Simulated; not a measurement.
Reactions of C2H3NS, SMILES `SC1C=N1`.

Computed with an electronic-structure code on PBE0-D4/def2-TZVP structures; ΔE is electronic, products minus reactants. CCSD(T)/CBS is the MP2 limit (def2-TZVPP, def2-QZVPP) plus CCSD(T) − MP2 in def2-TZVPP, frozen cores. This one scheme is used for every species, atoms too. Functionals use def2-TZVPP. Open shells (•) are unrestricted, without spin–orbit coupling. Spin–orbit coupling would lower the free atoms: a little for C, S. One conformer a species, not always the lowest.

| reaction | B97M-V (kJ/mol) | PBE-D4 (kJ/mol) | CCSD(T)/CBS(def2) (kJ/mol) |
| --- | --- | --- | --- |
| `SC1C=N1` → `SC1=NC1` | -30 | -30 | -20 |
| `SC1C=N1` → `C1=NCS1` | -92 | -98 | -94 |
| `SC1C=N1` → `N=C1CS1` | -99 | -102 | -85 |
| `SC1C=N1` → `N=CC=S` | -92 | -90 | -97 |
| `SC1C=N1` → `CN=C=S` | -194 | -196 | -178 |
| `SC1C=N1` → 2 C• + 3 H• + N• + S• | 2645 | 2758 | 2619 |
| `SC1C=N1` + H₂ → `C1=NC1` + H₂S | -63 | -51 | -60 |
| `SC1C=N1` + `C=N` → `C=NC1C=N1` + H₂S | -18 | -17 | -15 |

Largest T1 diagnostic: 0.016, for `CN=C=S`.

Wall-clock times of runs on species here: PBE0-D4/def2-TZVP vibrational analysis (11 runs), 0.15 s to 2.3 min each. They ran on 2 threads of various AMD EPYC and Arm Neoverse processors (where recorded). Some shared hosts; development build.
